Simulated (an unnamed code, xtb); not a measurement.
Group exchange: HOF + CH4O → H2O2 + CH3F

Species: HOF (hypofluorous acid) `OF`, singlet; CH4O `CO`, singlet; H2O2 (hydrogen peroxide) `OO`, singlet; CH3F `CF`, singlet. The partners trade F for OH: O–F and C–OH bonds give way to O–OH and C–F.

Shapes, held fixed at every level: PBE0-D4/def2-TZVP. Flexible molecules stand in one conformer, not always the lowest. Programs: unnamed code, xtb 6.7.1. The zero-point and thermal change to 298 K, harmonic and unscaled (PBE0-D4/def2-TZVP), is +1.4 kJ/mol.

Problem. Estimate ΔH(298 K) of this reaction.

Solution. The highest level, CCSD(T)/CBS estimate, gives ΔH(298 K) = -83.6 kJ/mol; the levels span -94.6 to -73.7. The column of differences is taken from that level and isn't an error. No measured value is set beside it here. The CBS estimate extrapolates MP2 from def2-TZVPP and def2-QZVPP and adds CCSD(T) − MP2 in the triple-zeta set, cores frozen. Core time is wall time times threads, on shared x86 and Arm servers, and rough.

```tsv
level	kind	ΔH(298 K) (kJ/mol)	less CCSD(T)/CBS estimate	core time (sum over the molecules)
GFN2-xTB	semi-empirical	-73.7	+9.9	–
HF/def2-TZVPP	Hartree–Fock	-94.6	-11.0	–
SPW92/def2-TZVPP	LDA	-81.1	+2.5	3.1 s
r2SCAN-D4/def2-TZVPP	meta-GGA	-80.8	+2.8	12 s
B3LYP-D4/def2-TZVPP	global hybrid	-82.4	+1.2	6.8 s
BHLYP-D4/def2-TZVPP	global hybrid	-88.0	-4.4	5.6 s
r2SCAN0-D4/def2-TZVPP	global hybrid	-84.5	-0.9	11 s
CCSD/def2-TZVPP	coupled cluster or CI	-84.5	-0.9	–
CCSD(T)/CBS estimate	coupled cluster or CI	-83.6	0.0	4.3 min
```

Run times, on various AMD EPYC and Intel Xeon processors (where recorded): PBE0-D4/def2-TZVP vibrational analysis in the unnamed code (4 runs, 3 to 6 atoms), 3.3 to 29 s each on 2 threads. The times give a sense of scale. Some hosts were shared with other jobs. The unnamed code was a development build.
